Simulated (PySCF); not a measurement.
Molecule: Methylsilylchloride, CH5ClSi.

Geometry:
```csv
atom,x (Å),y (Å),z (Å)
C1,1.010,0.158,0.060
Si2,-0.813,-0.270,-0.057
Cl3,-1.945,1.472,-0.145
H4,1.443,-0.217,0.999
H5,1.571,-0.279,-0.780
H6,1.148,1.249,0.031
H7,-1.277,-1.042,1.131
H8,-1.118,-1.052,-1.290
```

Spin–spin couplings on one PBE0-D3(BJ)/def2-SVP geometry, PySCF 2.14.0 with density-fitted response routines, gas phase, non-relativistic, equivalent pairs averaged; isotopes 29Si, 1H, 13C; basis pcJ-1.

Problem. How do the couplings (Hz) change with the functional? Times are CPU seconds on shared hosts with different chips, so compare them loosely.

Solution. 
```tsv
functional	functions	1J(Si2,H7)	1J(C1,H4)	1J(C1,Si2)	2J(H4,H5)	2J(Si2,H4)	2J(H7,H8)	2J(C1,H7)	core-s
HF	139	-278.3	157.0	-104.4	-31.5	20.2	12.8	9.7	4.1
LDA	139	-199.0	103.2	-30.7	-9.4	2.6	12.2	7.6	4.2
PBE	139	-217.4	122.0	-42.9	-13.7	4.4	13.1	8.6	7.1
KT2	139	-247.3	128.8	-36.9	-18.6	5.9	17.0	9.2	8.6
B3LYP	139	-242.2	133.2	-55.3	-15.5	5.6	17.0	10.4	9.8
PBE0	139	-226.3	125.3	-53.2	-16.0	6.9	12.6	8.6	9
B97-2	139	-236.4	119.9	-62.2	-13.4	4.9	12.8	8.7	9.2
BHandHLYP	139	-255.7	142.2	-69.9	-19.1	8.9	17.7	11.0	10
CAM-B3LYP	139	-239.2	130.4	-57.0	-15.8	6.5	17.3	10.3	12
```

Hardware for the timed runs behind this: one thread of AMD EPYC 9R45 (where recorded). Some machines were shared with other jobs.
